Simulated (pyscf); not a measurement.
Elementary routes open to H₃C–NH₂ + H• in the gas phase (doublet surface):
A. CH₃• + NH₃ (C–N broken; H–N formed)
B. CH₄ + NH₂• (C–N broken; C–H formed)

Optimised with ωB97X-D3(BJ)/def2-SVP in PySCF. MP2 and CC: frozen core, UHF for open shells. ΔMP2 is the change of the MP2 total energy from the triple- to the quadruple-zeta basis.

Q: Rank the routes by free-energy barrier at 298 K, lowest first, for CCSD(T)/def2-TZVPP + ΔMP2(QZVPP) energies (ideal gas, 1 atm, RRHO with modes under 100 cm⁻¹ raised to 100, one conformer, R ln 2 for rigid chiral ones).

A: A (26.1 kcal/mol), B (38.9 kcal/mol)

Route A is the fastest of these, ahead of the next by 12.8 kcal/mol. The most stable products are those of A (ΔG = -25.7 kcal/mol), so kinetics and thermodynamics agree. At 1200 K A is still the fastest. Under all of these lies the exit to H₃C–NH• + H₂ (barrier +9.8 kcal/mol at ωB97M-D3(BJ)). Only these routes are compared; each barrier is that of the saddle found, and lower ones may exist. The CCSD(T) − MP2 part came from the unnamed code, without density fitting, on the same reference. A UHF reference is spin-contaminated (<S²> up to 0.86), which harms MP2 most.
